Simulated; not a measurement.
Species: trans-butane, C$_{4}$H$_{10}$, net charge 0, singlet state. SMILES: CCCC
Geometry from a B3LYP-D3(BJ)/def2-TZVP optimisation:
```xyz
14

C      0.6994     1.8273     0.0005
C      0.7016     0.3014     0.0009
C     -0.7016    -0.3014    -0.0009
C     -0.6994    -1.8273    -0.0005
H      1.7140     2.2299     0.0018
H     -1.7140    -2.2299    -0.0018
H      0.1846     2.2193     0.8812
H      0.1869     2.2190    -0.8816
H     -0.1869    -2.2190     0.8816
H     -0.1846    -2.2193    -0.8812
H      1.2502    -0.0651    -0.8732
H      1.2478    -0.0648     0.8765
H     -1.2478     0.0648    -0.8765
H     -1.2502     0.0651     0.8732
```
Charge 0, spin multiplicity 1.

Wanted: enthalpy of formation at 298 K, in kcal/mol. Conventions: dispersion terms only where a functional's name holds one; open shells spin-unrestricted; non-relativistic; spin-orbit terms left out; LANL2DZ all-electron up to Ne. Ab initio and DFT rows: single points at B3LYP-D3(BJ) geometries, with unscaled harmonic terms from B3LYP/6-31G* at its own minima, enthalpies of formation by atomisation with measured atoms.

```json
[
 {"species": "CCCC", "coefficient": "+1", "E at B3LYP/LANL2DZ, Eh": "-158.43160", "E at PBE0/def2-TZVPD, Eh": "-158.30714", "H(298 K) - E, kcal/mol": "87.54"},
 {"species": "C atom", "coefficient": "-4", "E at B3LYP/LANL2DZ, Eh": "-37.85342", "E at PBE0/def2-TZVPD, Eh": "-37.80543", "H(298 K) - E, kcal/mol": "-"},
 {"species": "H atom", "coefficient": "-10", "E at B3LYP/LANL2DZ, Eh": "-0.49891", "E at PBE0/def2-TZVPD, Eh": "-0.50104", "H(298 K) - E, kcal/mol": "-"}
]
```

The atoms take no thermal term, since their enthalpies of formation at 0 K are used: the result is the sum of coefficient times E, plus the molecule's thermal term, plus number times (enthalpy of formation minus H(298) - H(0)) over the atoms. Measured values of the atoms (G2/97 table in ASE), kcal/mol:

```tsv
atom	number	enthalpy of formation of the gas at 0 K	H(298) - H(0) of the element's standard state
C	4	169.98	0.25
H	10	51.63	1.01
```

Measured values: Active Thermochemical Tables 1.112 (ions: stationary electron), as tabulated in the package chemicals; they hold spin-orbit and core effects, anharmonicity and other conformers.  Value to compare with, the measured value: -30.1 kcal/mol. 1 Eh = 627.5095 kcal/mol.

Question: Work the quantity out at each level, and compare with the measured value.

Answer: 
- B3LYP/LANL2DZ: the sum of coefficient times E is -2.02882 Eh, or -1273.10 kcal/mol; the thermal terms add 87.54; the atoms' measured terms add 1185.12. Result: -0.4 kcal/mol. Its error against the measured value is 29.7 kcal/mol.
- PBE0/def2-TZVPD: the sum of coefficient times E is -2.07502 Eh, or -1302.09 kcal/mol; the thermal terms add 87.54; the atoms' measured terms add 1185.12. Result: -29.4 kcal/mol. Its error against the measured value is 0.7 kcal/mol.
